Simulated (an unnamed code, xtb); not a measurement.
**Relative energy of two structures of CCl3F**

Structure X: a singlet given by its coordinates. Structure Y: `FC(Cl)(Cl)Cl`, a singlet. Both are gas-phase species (loosely bound parts included), relaxed with B3LYP/6-31G*.

X (Å):

```xyz
5

C    -0.0554   -0.7412    0.0169
Cl   -0.2729    1.9099   -2.8169
Cl    1.5413   -1.1032    0.4873
Cl   -0.4575   -0.2287   -1.4997
F    -0.8396   -0.4077    1.0129
```

Close contacts (Å): C1–Cl3 1.70, C1–Cl4 1.65, C1–F5 1.31, Cl2–Cl4 2.52.

Y (Å):

```xyz
5

C    -0.1213    0.2317   -0.0084
Cl    1.6639    0.1737    0.0826
Cl   -0.8031    0.9829    1.4644
Cl   -0.7935   -1.4082   -0.2482
F    -0.4638    0.9835   -1.0601
```

Problem. Estimate which is lower in electronic energy at CCSD(T)/def2-SVP + ΔMP2/def2-TZVPP, and by roughly how much.

Solution. The CCSD(T)/def2-SVP + ΔMP2/def2-TZVPP calculation puts structure Y lower, by 59.3 kcal/mol.

How the difference moves with the method:

| level | geometry | E(Y) − E(X) (kcal/mol) | departure from the last row (kcal/mol) | job, with rough time for the two |
| --- | --- | --- | --- | --- |
| B3LYP/6-31G* | B3LYP/6-31G* | −56.6 | +2.7 | optimisation, 44 s |
| HF/def2-SVP | B3LYP/6-31G* | −89.3 | −30.0 | part of the CCSD(T) run |
| MP2/def2-SVP | B3LYP/6-31G* | −70.7 | −11.5 | part of the CCSD(T) run |
| CCSD(T)/def2-SVP | B3LYP/6-31G* | −65.3 | −6.1 | single point |
| CCSD(T)/def2-SVP + ΔMP2/def2-TZVPP | B3LYP/6-31G* | −59.3 |  | single point, 34 s |

The levels shown agree on the order. The largest departure from CCSD(T)/def2-SVP + ΔMP2/def2-TZVPP is that of HF/def2-SVP, 30.0 kcal/mol. Levels run at GFN2-xTB geometries aren't shown. The last row adds to CCSD(T) the change of the MP2 difference between the two basis sets, here +6.1 kcal/mol, a large step that makes the value less sure.

With harmonic frequencies from B3LYP/6-31G* (ideal gas, rigid rotor, one conformer each, 298.15 K, 1 atm): on the last row, ΔE + ΔZPE = −58.7, ΔH = −59.2, ΔG = −56.8 kcal/mol.

The T1 diagnostic of structure X is large, so the coupled-cluster value is less sure. The correlated steps freeze 17 core orbitals. Mirror images aren't counted in ΔG. Codes used: unnamed code; the last row on 1 thread of Arm Neoverse V1 on a shared host.

Cost: timed runs behind this (inputs of 5 atoms), on one thread of Arm Neoverse V1. The machines were shared, and the unnamed code was a development build.
